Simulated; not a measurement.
**A rate constant, worked out**

An elementary step of C$_{2}$H$_{3}$Cl$_{2}$F, singlet (C₂H₃Cl₂F (CC(F)(Cl)Cl) → C₂H₂Cl₂ (C=C(Cl)Cl) + HF; F–C, C–H broken or loosened, F–H formed or tightened). The start structure is the reactant molecule, and the electronic barrier above it is 3.022 eV by CCSD(T) at an estimated basis limit (MP2 extrapolated from triple and quadruple zeta, plus CCSD(T) − MP2 in triple zeta). Computed with an electronic-structure code (basis: def2-TZVPP and def2-QZVPP); correlated methods freeze the cores. Extrapolation: Hartree–Fock as exp(−7.88 √X), correlation as X^−2.97. Harmonic wavenumbers at PBE0-D4/def2-TZVP, in cm⁻¹:

Start: 257, 267, 294, 377, 399, 438, 599, 751, 948, 1103, 1133, 1195, 1407, 1469, 1469, 3076, 3163, 3183.

Saddle: 1734i, 194, 231, 329, 338, 454, 487, 575, 679, 842, 935, 1155, 1303, 1335, 1471, 1757, 3159, 3258.

Problem. Work out the transition-state-theory rate constant at 900 K from these numbers alone (harmonic vibrations; rotation, path degeneracy and anharmonicity left out), and the Wigner tunnelling factor. Use 1 cm⁻¹ = 1.2398 × 10⁻⁴ eV and k_B = 8.617 × 10⁻⁵ eV/K.

Solution. Zero-point energies, half the sums: start 21528/2 cm⁻¹ = 1.3346 eV; saddle, real modes only, 18502/2 cm⁻¹ = 1.1470 eV.
Barrier with zero-point energy: 3.022 + 1.1470 − 1.3346 = 2.8344 eV.
k_BT = 0.07756 eV, so the barrier is 36.55 k_BT.
Vibrational partition functions from the zero-point level, ln q = −Σ ln(1 − exp(−hν/k_BT)): start 7.306, saddle 7.622.
k = (k_BT/h) exp(ln q‡ − ln q) exp(−E0/k_BT), with log₁₀(k_BT/h in s⁻¹) = 13.27: log₁₀ k = 13.27 + (0.316 − 36.55)/2.3026 = -2.47, so k ≈ 3 × 10^(-3) s⁻¹.
Wigner factor: 1 + (hν‡/k_BT)²/24 = 1 + (2.77)²/24 = 1.32. A change of 1 kcal/mol (0.043 eV) in the barrier would change k by a factor of 1.7 at this temperature.

The T1 diagnostic stays at or below 0.019.

For scale, one of the runs: CCSD(T)/def2-TZVPP, 219 basis functions (an equivalent command: `dft run in.yaml --threads 4`). The run took 92 s on 4 CPU threads (shared host), with 3.4 GiB of host memory at its peak.
